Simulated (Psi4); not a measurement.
# C3H6S (propylene sulfide) at MP2/6-31G(d) (spherical functions)

What is the energy change on altering one bond length of C3H6S (propylene sulfide) at MP2/6-31G* (spherical functions)? 

Program for the calculation: Psi4 1.11.

1 further run of the same task is left out (set aside as unsound or not needed).

### 1 The molecule

C3H6S has 10 atoms, charge 0, and is taken as a singlet. As SMILES, `CC1CS1`. The coordinates come from a PBE0-D4/def2-TZVP relaxation.

Bond lengths: C1–C2 1.500 Å, C2–C3 1.478 Å, C2–S4 1.812 Å, C3–S4 1.804 Å, C1–H5 1.092 Å, C1–H6 1.092 Å, C1–H7 1.095 Å, C2–H8 1.087 Å, C3–H9 1.085 Å, C3–H10 1.084 Å. Some angles: C1–C2–C3 120.3°, C1–C2–S4 118.6°, C3–C2–S4 65.6°, C2–C3–S4 66.2°, C2–S4–C3 48.2°, C1–C2–H8 115.2°, C3–C2–H8 115.5°, S4–C2–H8 112.5°, C2–C1–H5 111.2°, C2–C1–H6 110.6°.

### 2 The energy at MP2/6-31G(d) (spherical functions)

The input, run_ase.py:

```python
import numpy as np
from ase.calculators.psi4 import Psi4
from ase import Atoms

atoms = Atoms(['C', 'C', 'C', 'S', 'H', 'H', 'H', 'H', 'H', 'H'], positions=[
    [-0.771860, 0.975470, 0.157190],
    [0.084710, -0.040410, -0.537730],
    [0.907840, -0.984260, 0.246900],
    [-0.485520, -1.759240, -0.597550],
    [-1.605710, 1.286790, -0.474650],
    [-1.181030, 0.564280, 1.081900],
    [-0.181470, 1.864830, 0.400890],
    [0.518080, 0.286930, -1.478850],
    [0.825740, -0.939040, 1.328110],
    [1.889220, -1.255360, -0.126220],
])
calc = Psi4(atoms=atoms, method='mp2', basis='6-31G*', memory='2200MB', num_threads=1, charge=0, multiplicity=1, label='c3h6s', reference='rhf')
calc.psi4.set_options({'puream': True, 'e_convergence': 1e-09, 'd_convergence': 1e-08, 'scf_type': 'pk', 'num_frozen_docc': 8, 'mp2_type': 'conv'})
atoms.calc = calc

print(f'energy: {atoms.get_potential_energy():.6f} eV')
```

On the command line:

```console
$ python run_ase.py
```

c3h6s.dat:

```text
[...]
  Running in c1 symmetry.
[...]
  Nuclear repulsion =  161.000948939061118
[...]
  Multiplicity = 1
[...]
  Nalpha       = 20
  Nbeta        = 20
[...]
    Number of basis functions: 72
[...]
   @RHF iter   1:  -514.52191525360286   -3.28900e-01   3.99700e-03 ADIIS/DIIS
[...]
   @RHF iter  12:  -514.58315695143017   -2.61480e-12   5.34087e-09 DIIS
[...]
    Orbital Energies [Eh]
    ---------------------
    Doubly Occupied:
       1A    -91.919963     2A    -11.276022     3A    -11.267161
       4A    -11.227901     5A     -8.936159     6A     -6.618294
       7A     -6.616324     8A     -6.614069     9A     -1.157983
      10A     -0.980965    11A     -0.834884    12A     -0.792224
      13A     -0.665862    14A     -0.606497    15A     -0.579257
      16A     -0.547520    17A     -0.521898    18A     -0.429337
      19A     -0.412841    20A     -0.340200
[...]
  @RHF Final Energy:  -514.58315695143017
   => Energetics <=
    Nuclear Repulsion Energy =            161.0009489390611179
    One-Electron Energy =               -1026.4774877007921532
    Two-Electron Energy =                 350.8933818103008662
    Total Energy =                       -514.5831569514301691
[...]
 Multipole Moments:
 ------------------------------------------------------------------------------------
     Multipole            Electronic (a.u.)      Nuclear  (a.u.)        Total (a.u.)
 ------------------------------------------------------------------------------------
 L = 1.  Multiply by 2.5417464519 to convert [e a0] to [Debye]
 Dipole X            :         -0.7079020            1.1980457            0.4901438
 Dipole Y            :         -5.0872946            5.8491614            0.7618668
 Dipole Z            :         -1.9424917            2.1944892            0.2519975
 Magnitude           :                                                    0.9403110
[...]
	SCS-MP2 Total Energy (a.u.)        :  -515.08722539346775
	SOS-MP2 Total Energy (a.u.)        :  -515.04525549518905
	SCSN-MP2 Total Energy (a.u.)       :  -514.80475801434170
[...]
	SOS-PI-MP2 Total Energy (a.u.)     :  -515.12227191914883
[...]
	MP2 Total Energy (a.u.)            :  -515.09414876606536
[...]
```

Standard output:

```text
energy: -14016.425721 eV
```

It took 3.6 s on 1 thread of AMD EPYC 9B45 (Zen 5), shared host; peak memory 0.31 GiB.

### 3 The distorted shape at the same level

The input, run.py:

```python
import numpy as np
from ase.calculators.psi4 import Psi4
from ase import Atoms

a = Atoms(['C', 'C', 'C', 'S', 'H', 'H', 'H', 'H', 'H', 'H'], positions=[
    [-0.948959, 0.708688, 0.084087],
    [-0.092389, -0.307192, -0.610833],
    [0.730741, -1.251042, 0.173797],
    [-0.662619, -2.026022, -0.670653],
    [-1.782809, 1.020008, -0.547753],
    [-1.358129, 0.297498, 1.008797],
    [-0.181470, 1.864830, 0.400890],
    [0.340981, 0.020148, -1.551953],
    [0.648641, -1.205822, 1.255007],
    [1.712121, -1.522142, -0.199323],
])
calc = Psi4(atoms=a, method='mp2', basis='6-31G*', memory='2200MB', num_threads=1, charge=0, multiplicity=1, label='calc')
calc.psi4.set_options({'puream': True, 'e_convergence': 1e-09, 'd_convergence': 1e-08, 'scf_type': 'pk', 'num_frozen_docc': 8, 'mp2_type': 'conv'})
a.calc = calc

print(f'energy: {a.get_potential_energy():.6f} eV')
```

On the command line:

```console
$ python run.py
```

calc.dat:

```text
[...]
  Running in c1 symmetry.
[...]
  Nuclear repulsion =  159.838452494314055
[...]
  Multiplicity = 1
[...]
  Nalpha       = 20
  Nbeta        = 20
[...]
    Number of basis functions: 72
[...]
   @RHF iter   1:  -514.47715080684839   -4.65774e-01   3.89612e-03 DIIS/ADIIS
[...]
   @RHF iter  13:  -514.54133219489574   -1.59162e-12   3.31286e-09 DIIS
[...]
    Orbital Energies [Eh]
    ---------------------
    Doubly Occupied:
       1A    -91.924701     2A    -11.280288     3A    -11.269754
       4A    -11.264391     5A     -8.940837     6A     -6.622938
       7A     -6.620991     8A     -6.618723     9A     -1.160944
      10A     -0.968558    11A     -0.837276    12A     -0.791139
      13A     -0.666384    14A     -0.609561    15A     -0.557290
      16A     -0.527726    17A     -0.516304    18A     -0.432639
      19A     -0.405080    20A     -0.343798
[...]
  @RHF Final Energy:  -514.54133219489574
   => Energetics <=
    Nuclear Repulsion Energy =            159.8384524943140548
    One-Electron Energy =               -1024.0409260511237335
    Two-Electron Energy =                 349.6611413619139057
    Total Energy =                       -514.5413321948957446
[...]
 Multipole Moments:
 ------------------------------------------------------------------------------------
     Multipole            Electronic (a.u.)      Nuclear  (a.u.)        Total (a.u.)
 ------------------------------------------------------------------------------------
 L = 1.  Multiply by 2.5417464519 to convert [e a0] to [Debye]
 Dipole X            :         -0.9204677            1.3504437            0.4299760
 Dipole Y            :         -5.4943749            6.0787337            0.5843588
 Dipole Z            :         -2.0506180            2.2573961            0.2067781
 Magnitude           :                                                    0.7543949
[...]
	SCS-MP2 Total Energy (a.u.)        :  -515.05005632697657
	SOS-MP2 Total Energy (a.u.)        :  -515.00806089604885
	SCSN-MP2 Total Energy (a.u.)       :  -514.76306807019466
[...]
	SOS-PI-MP2 Total Energy (a.u.)     :  -515.08584901290772
[...]
	MP2 Total Energy (a.u.)            :  -515.05625907197350
[...]
```

The script printed:

```text
energy: -14015.394690 eV
```

It took 3.6 s on 1 thread of AMD EPYC 9B45 (Zen 5), shared host; peak memory 0.31 GiB.

### 4 Summary of results

At MP2/6-31G* (spherical functions), 8 core orbitals frozen:

| quantity | value |
| --- | --- |
| first shape: total energy | -515.09415 Eh |
| first shape: HOMO energy (Hartree–Fock orbitals) | -9.26 eV |
| first shape: LUMO energy (Hartree–Fock orbitals) | 4.51 eV |
| first shape: HOMO–LUMO gap (Hartree–Fock orbitals) | 13.77 eV |
| first shape: correlation energy (8 core orbitals frozen) | -511.0 mEh |
| distorted shape: total energy | -515.05626 Eh |
| distorted shape: HOMO energy (Hartree–Fock orbitals) | -9.36 eV |
| distorted shape: LUMO energy (Hartree–Fock orbitals) | 4.24 eV |
| distorted shape: HOMO–LUMO gap (Hartree–Fock orbitals) | 13.59 eV |
| distorted shape: correlation energy (8 core orbitals frozen) | -514.9 mEh |
| energy change with the C1–H7 bond stretched from 1.095 to 1.423 Å | 1.031 eV |

With the C1–H7 bond stretched from 1.095 to 1.423 Å the energy rises by 1.03 eV (24 kcal/mol). The first shape isn't relaxed at this level, so the change isn't measured from a minimum.
